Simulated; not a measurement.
Input:

Input:
```yaml
crystal:
  periodic: [false, false, false]
  atoms:
    - {symbol: C, position_ang: [-0.00000000, -0.00000000, -0.16250200]}
    - {symbol: H, position_ang: [0.00000000, 0.00000000, 0.97501202]}
basis:
  gaussian:
    orbitals: def2-TZVP
hamiltonian:
  xc: b3lyp
  dispersion: d3bj
total_charge: 1
phonons: {temperatures: {t_min: 298.15, t_max: 298.15, t_step: 100}}
```

Task: Which total energy does the run end on?

Result: -38.09300 Eh (B3LYP-D3(BJ)/def2-TZVP). The basis has 37 functions.
